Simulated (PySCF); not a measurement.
CH$_{6}$Si, triplet, at the geometry of the source list (a higher spin typed on purpose: for a closed-shell molecule this is an excited state). Base run: PySCF with HF/6-31G**.

Here is a job for PySCF.
```python
from pyscf import gto, scf

mol = gto.Mole()
mol.atom = '''
    Si   -0.90600000    0.10350000   -0.02030000
    C     0.97630000   -0.11150000    0.02190000
    H    -1.47950000   -0.79850000   -1.02150000
    H    -1.23290000    1.48800000   -0.36840000
    H    -1.46450000   -0.21230000    1.29620000
    H     1.25200000   -1.13100000    0.27800000
    H     1.43280000    0.54590000    0.75700000
    H     1.42180000    0.11590000   -0.94280000
'''
mol.basis = '6-31g**'
mol.spin = 2
mol.verbose = 5
mol.build()

mf = scf.UHF(mol)
mf.kernel()
mf.analyze()
```

Variants of this job, named by their change:

```tsv
change	ΔE vs base (mEh)	fitting functions	dipole (D)
base	0.000	-	4.86
auxbasis = even-tempered beta=1.6	0.036	682	4.86
auxbasis = default (with mf = mf.density_fit())	0.017	320	4.86
auxbasis = def2-universal-jkfit	0.020	311	4.86
auxbasis = cc-pvqz-jkfit	0.021	560	4.86
auxbasis = even-tempered beta=3.0	0.152	316	4.85
auxbasis = def2-universal-jfit	1751.5	166	5.00
auxbasis = autoaux	0.232	427	4.86
exchange = seminumerical (SGX) (with mf = sgx.sgx_fit(mf, auxbasis='def2-universal-jfit'); with mf.with_df.dfj = True)	-0.429	166	4.87
auxbasis = even-tempered beta=2.0	0.061	438	4.86
```

A fitting set is made for a task (jfit for Coulomb, jkfit for Coulomb and exchange, ri for correlation) and for a family of orbital bases.

Open shells are given as the SCF converged; they aren't shown to be the lowest states, and a large step between rows can be another state.
